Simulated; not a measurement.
System: sum formula SiNH5, net charge 0, singlet state. SMILES: N[SiH3]
Geometry: optimised at B3LYP-D3(BJ)/def2-TZVP.


Property: enthalpy of formation at 298 K (from the atomisation energy, B3LYP-D3(BJ)/def2-TZVP harmonic zero-point and thermal terms from the program, and the atoms' enthalpies of formation in the G2/97 table, which holds older values for B and Si; no spin-orbit terms, and no core term in the frozen-core levels), in kJ/mol. Correlated levels leave the core frozen unless marked. UHF or UKS for open shells. Spin-orbit coupling is left out. No relativistic terms. The coupled-cluster limit lacks core correlation, which all-electron functionals hold. CBS(X,Y): correlation extrapolated as X^-3; Hartree-Fock from the larger set (for Q and 5 zeta extrapolated as (X+1)exp(-9√X)).

```json
[
 {"level": "BLYP/def2-TZVPD", "program": "unnamed code", "enthalpy of formation at 298 K (kJ/mol)": "-27.9"},
 {"level": "RI-MP2/def2-QZVPPD", "program": "unnamed code", "enthalpy of formation at 298 K (kJ/mol)": "-23.8"}
]
```

### Question
What does CCSD(T)/CBS(cc-pV(Q+d)Z,cc-pV(5+d)Z) give?

### Answer
-54.1 kJ/mol, so RI-MP2/def2-QZVPPD differs from it by 30.3 kJ/mol.
